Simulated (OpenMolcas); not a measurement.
# A workflow on SiH2O (oxosilane), part 2 of 3

OpenMolcas 26.06.

### 5 An energy scan at SC-NEVPT2(2,2)/ANO-RCC-VDZP (DKH2, pt2 variant SC-NEVPT2) (run 4)

File step4.input:

```
* H2OSi NEVPT2
>>> COPY $CurrDir/step2.RasOrb $Project.RasOrb
>>> ForEach K in (1, 2, 3, 4, 5, 6, 7, 8, 9)
&GATEWAY
COORD
$CurrDir/point$K.xyz
BASIS
ANO-RCC-VDZP
GROUP
NoSym
&SEWARD
&RASSCF
FILEORB
$Project.RasOrb
SPIN
1
NACTEL
2 0 0
INACTIVE
11
RAS2
2
ORBLISTING
Nothing
&CASPT2
SC-NEVPT2
FROZEN
6
>>> EndDo
```

Run with:

```sh
$ export MOLCAS_MEM=1860
$ pymolcas step4.input > step4.log
```

The program printed:

```text
--- Start Module: gateway ---

                                              &GATEWAY

                       available to each process: 1.9 GB of memory, 1 thread

++    Symmetry information:
      ---------------------

                    Character Table for C1

                             E
                    a        1  x, y, xy, Rz, z, xz, Ry, yz, Rx, I
--

++    Basis set information:
      ----------------------

      Basis set label: O.ANO-RCC...3S2P1D.

      Electronic valence basis set:
      ------------------
      Associated Effective Charge   8.000000 au
      Associated Actual Charge      8.000000 au
      Nuclear Model: Point charge

      Shell  nPrim  nBasis  Cartesian Spherical Contaminant
         s      14       3        X
         p       9       2        X
         d       4       1                 X

      Basis set label: SI.ANO-RCC...4S3P1D.

      Electronic valence basis set:
      ------------------
      Associated Effective Charge  14.000000 au
      Associated Actual Charge     14.000000 au
      Nuclear Model: Point charge

      Shell  nPrim  nBasis  Cartesian Spherical Contaminant
         s      17       4        X
         p      12       3        X
         d       5       1                 X

      Basis set label: H.ANO-RCC...2S1P.

      Electronic valence basis set:
      ------------------
      Associated Effective Charge   1.000000 au
      Associated Actual Charge      1.000000 au
      Nuclear Model: Point charge

      Shell  nPrim  nBasis  Cartesian Spherical Contaminant
         s       8       2        X
         p       4       1        X
--

++    Molecular structure info:
      -------------------------

                    ************************************************
                    **** Cartesian Coordinates / bohr, angstrom ****
                    ************************************************

     Center  Label                x              y              z                     x              y              z
        1      O1              -0.450815       0.525312       2.699302             -0.238561       0.277983       1.428409
        2      SI2              0.071694      -0.237571      -0.011699              0.037939      -0.125717      -0.006191
        3      H3               0.831291      -2.543571      -0.710915              0.439900      -1.346000      -0.376200
        4      H4              -0.199103       1.487560      -2.209829             -0.105361       0.787183      -1.169391

                    ***************************************
                    *    InterNuclear Distances / bohr    *
                    ***************************************

               1 O1            2 SI2           3 H3            4 H4
    1 O1       0.000000
    2 SI2      2.864356        0.000000
    3 H3       4.763551        2.526564        0.000000
    4 H4       5.008876        2.807344        4.422497        0.000000

                    *******************************************
                    *    InterNuclear Distances / angstrom    *
                    *******************************************

               1 O1            2 SI2           3 H3            4 H4
    1 O1       0.000000
    2 SI2      1.515752        0.000000
    3 H3       2.520763        1.337000        0.000000
    4 H4       2.650583        1.485583        2.340284        0.000000

                    **************************************
                    *    Valence Bond Angles / degree    *
                    **************************************
                          Atom centers                 Phi
                      1 O1       2 SI2      3 H3       124.05
                      1 O1       2 SI2      4 H4       124.04
                      3 H3       2 SI2      4 H4       111.91
--

            Nuclear Potential Energy             53.13203310 au

--- Stop Module: gateway /rc=_RC_ALL_IS_WELL_ ---

--- Start Module: seward ---

                                              &SEWARD

                       available to each process: 1.9 GB of memory, 1 thread

               SEWARD will generate:
                  Multipole Moment integrals up to order  2
                  Kinetic Energy integrals
                  Nuclear Attraction integrals (point charge)
                  One-Electron Hamiltonian integrals
                  Velocity integrals
                  Relativistic Douglas-Kroll-Hess integrals:
                    - Parametrization         : EXP
                    - DKH order of Hamiltonian: 2
                    - DKH order of Properties : 0
                         - multipole moment operators
                         - electric potential operators
                         - contact operators
                  Orbital angular momentum around ( -0.0993   0.0150   0.8677 )
                  Velocity quadrupole around ( -0.0993   0.0150   0.8677 )
                  Atomic mean-field integrals
                  Two-Electron Repulsion integrals

                   Integrals are discarded if absolute value <: 1.00E-14
                   Integral cutoff threshold is set to       <: 1.00E-16

            Nuclear Potential Energy             53.13203310 au

      Basis set specifications :
      Symmetry species         a
      Basis functions           42

--- Stop Module: seward /rc=_RC_ALL_IS_WELL_ ---
--- Module seward spent 2 seconds ---

--- Start Module: rasscf ---

                                              &RASSCF

                       available to each process: 1.9 GB of memory, 1 thread

      Header of the ONEINT file:
      --------------------------

      OrdInt status: non-squared

[... 78 lines left out ...]
                                         RASSCF iterations: Energy and convergence statistics
[... 22 lines left out ...]
      conf/sym  11     Coeff  Weight
[... 24 lines left out ...]
      Final state energy(ies):
[... 86 lines left out ...]
      Spin density orbitals for root   1 are written to the SPDORB.1 file
[... 93 lines left out ...]
      Reference energy:        -365.6332209440
[... 16 lines left out ...]
      Total energy:            -365.9122667894
[... 263 lines left out ...]
      Convergence after 10 iterations
[... 16 lines left out ...]
      Natural orbitals and occupation numbers for root  1
[... 23 lines left out ...]
::    RASSCF root number  1 Total energy:   -365.64381760
[... 93 lines left out ...]
 ###    WARNING: User changed nr of frozen orbitals.                         ###
[... 84 lines left out ...]
      Total energy:            -365.9229827294
[... 15 lines left out ...]
      Reference weight:           0.90842
[... 267 lines left out ...]
      Note: transformation to natural orbitals
[... 12 lines left out ...]
      *                                                    Final results                                                     *
[... 20 lines left out ...]
      Von Neumann Entropy (Root   1) =  0.10991
[... 138 lines left out ...]
      Imaginary shift                            0.00
[... 40 lines left out ...]
      Reference weight:           0.90758
[... 27 lines left out ...]
::    SC-NEVPT2 Root  1     Total energy:   -365.91817746
[... 256 lines left out ...]
      printout of CI-coefficients larger than  0.05 for root  1
[... 12 lines left out ...]
++    Final optimization conditions:
[... 46 lines left out ...]
      Dipole Moment (debye):
[... 127 lines left out ...]
 Compute H0 matrices for state    1
[... 29 lines left out ...]
  FINAL SC-NEVPT2 RESULT:
[... 187 lines left out ...]
      Nuclear repulsion energy =   50.59962969
[... 90 lines left out ...]
      energy=    -365.584702
[... 15 lines left out ...]
      RASSCF energy for state  1                   -365.58470181
[... 93 lines left out ...]
      Natural orbitals for root   1 are written to the RASORB.1 file
[... 92 lines left out ...]
  FINAL PC-NEVPT2 RESULT:
[... 15 lines left out ...]
      Reference energy:        -365.5847018054
[... 254 lines left out ...]
                                         RASSCF iterations: Energy and convergence statistics
[... 22 lines left out ...]
      conf/sym  11     Coeff  Weight
[... 24 lines left out ...]
      Final state energy(ies):
[... 85 lines left out ...]
      Spin density orbitals for root   1 are written to the SPDORB.1 file
[... 93 lines left out ...]
      Reference energy:        -365.5502943785
[... 16 lines left out ...]
      Total energy:            -365.8318783486
[... 261 lines left out ...]
      Convergence after 14 iterations
[... 16 lines left out ...]
      Natural orbitals and occupation numbers for root  1
[... 23 lines left out ...]
::    RASSCF root number  1 Total energy:   -365.52609239
[... 94 lines left out ...]
 ###    WARNING: User changed nr of frozen orbitals.                         ###
[... 84 lines left out ...]
      Total energy:            -365.8081425004
[... 15 lines left out ...]
      Reference weight:           0.90138
[... 267 lines left out ...]
      Note: transformation to natural orbitals
[... 12 lines left out ...]
      *                                                    Final results                                                     *
[... 20 lines left out ...]
      Von Neumann Entropy (Root   1) =  0.93873
[... 139 lines left out ...]
      Imaginary shift                            0.00
[... 40 lines left out ...]
      Reference weight:           0.90074
[... 27 lines left out ...]
::    SC-NEVPT2 Root  1     Total energy:   -365.79641236
[... 256 lines left out ...]
      printout of CI-coefficients larger than  0.05 for root  1
[... 12 lines left out ...]
++    Final optimization conditions:
[... 46 lines left out ...]
      Dipole Moment (debye):
[... 11 lines left out ...]
      LoProp population analysis for root number:  1
      -----------------------------------------------

++    LoProp analysis:
      ----------------

++    Static properties:
      ------------------

      LoProp Charges per center

                   O1       SI2      H3       H4
      Nuclear      8.0000  14.0000   1.0000   1.0000
      Electronic  -8.8378 -13.0521  -1.0009  -1.1093

      Total       -0.8378   0.9479  -0.0009  -0.1093
--

      Natural Bond Order analysis for root number:  1

++    Natural Bond Order analysis
      ---------------------------
      Based on LoProp computed density
      -------------------------------------------------------------------------------------
      Atom A       Atom B       Bond Order
      -------------------------------------------------------------------------------------
      NBO located      0.999 non-bonded electrons on atom O1
      NBO located      0.993 non-bonded electrons on atom O1
      NBO located      0.905 non-bonded electrons on atom O1
      NBO located      0.997 non-bonded electrons on atom SI2
      NBO located      1.000 non-bonded electrons on atom SI2
      NBO located      0.999 non-bonded electrons on atom SI2
      NBO located      0.999 non-bonded electrons on atom SI2
      NBO located      0.999 non-bonded electrons on atom SI2
      The remaining    5.035 electrons are to be considered as diffuse
--

--

      Average orbitals are written to the RASORB file
      Natural orbitals for root   1 are written to the RASORB.1 file
      Spin density orbitals for root   1 are written to the SPDORB.1 file

--- Stop Module: rasscf /rc=_RC_ALL_IS_WELL_ ---
--- Module rasscf spent 1 second ---

--- Start Module: caspt2 ---

                                              &CASPT2

                       available to each process: 1.9 GB of memory, 1 thread

 ###############################################################################
 ###    WARNING: User changed nr of frozen orbitals.                         ###
 ###############################################################################

++    Wave function specifications:
      -----------------------------

      Number of closed shell electrons          10
      Number of electrons in active shells       2
      Max number of holes in RAS1 space          0
      Max number of electrons in RAS3 space      0
      Number of inactive orbitals                5
      Number of active orbitals                  2
      Number of secondary orbitals              29
      Spin quantum number                      0.0
      State symmetry                             1
      Number of CSFs                             3
      Number of CASSCF root(s) available         1
      NEVPT2 state passed to geometry opt.       1
      A file JOBMIX will be created
      This is a CASSCF or RASSCF reference function
--

++    Orbital specifications:
      -----------------------

      Symmetry species                           1
                                                 a
      Frozen orbitals                            6
      Inactive orbitals                          5
      Active orbitals                            2
      Secondary orbitals                        29
      Deleted orbitals                           0
      Number of basis functions                 42
--

++    NEVPT2 specifications:
      ----------------------

      Type of calculation                        SS-NEVPT2
      Internal contraction for energies          partially and strongly contracted
                                                 (PC-NEVPT2 and SC-NEVPT2)
      Denominator threshold for SC-NEVPT2        1.00E-09
      Fock operator                              state-specific
      0th-order Hamiltonian                      DYALL
      IPEA shift                                 0.00
      Real shift                                 0.00
      Imaginary shift                            0.00
      The input orbitals will be transformed to quasi-canonical
--

--------------------------------------------------------------------------------
 Estimated memory requirements:
  POLY3 :                   250070
  RHS:                      261295
  SIGMA :                   267400
  PRPCTL:                        0
 Available workspace:    232490286

++ NEVPT2 computation for group   1

********************************************************************************
 Multi-State initialization phase begins for group   1
--------------------------------------------------------------------------------
********************************************************************************
 Compute H0 matrices for state    1
--------------------------------------------------------------------------------
--------------------------------------------------------------------------------
 H0 matrices have been computed.

********************************************************************************
  NEVPT2 EQUATION SOLUTION
--------------------------------------------------------------------------------

  Total nr of NEVPT2 parameters:
   Before reduction:       23643
   After  reduction:       21543

 Variance of |WF0>:       0.9289729602
-----------------------------------------------------------------------------------------------------------------------------

  FINAL PC-NEVPT2 RESULT:

      Reference energy:        -365.5113530913
      E2 (Non-variational):      -0.2818328299
      E2 (Variational):          -0.2818328299
      Total energy:            -365.7931859211
      Residual norm:              0.0000000000
      Reference weight:           0.90066

      Contributions to the PC-NEVPT2 correlation energy
      Active & Virtual Only:         -0.0000363681
      One Inactive Excited:          -0.0250883877
      Two Inactive Excited:          -0.2567080741

  FINAL SC-NEVPT2 RESULT:

      Reference energy:        -365.5113530913
      E2 (Non-variational):      -0.2818287565
      E2 (Variational):          -0.2818287565
      Total energy:            -365.7931818478
      Residual norm:              0.0000000000
      Reference weight:           0.90067

      Contributions to the SC-NEVPT2 correlation energy
      Active & Virtual only:         -0.0000363700
      One Inactive Excited:          -0.0250845050
      Two Inactive Excited:          -0.2567078815

   (Skip denominator check etc. with SC-NEVPT2 wavefunction)

   (Skipping property calculation,
    use PROP keyword to activate)
--

  Total SC-NEVPT2 energies:
::    SC-NEVPT2 Root  1     Total energy:   -365.79318185

  A NEW JOBIPH FILE NAMED 'JOBMIX' IS PREPARED.
********************************************************************************
--- Stop Module: caspt2 /rc=_RC_ALL_IS_WELL_ ---

>>> END FOREACH

.##################.
.# Happy landing! #.
.##################.

    Timing: Wall=39.45 User=32.94 System=5.55
```

It took 40 s on 1 thread of Intel Xeon Platinum 8259CL at 2.50GHz (Skylake/Cascade Lake), shared host; peak memory 0.38 GiB.

The scan, from its lowest point:

```csv
H3–Si2 (Å),energy (kJ/mol)
1.337,28.1
1.485,0.0
1.634,12.6
1.857,65.7
2.154,151.0
2.525,239.2
2.971,301.5
3.565,332.3
4.456,340.7
```

(Continued in part 3 of 3.)
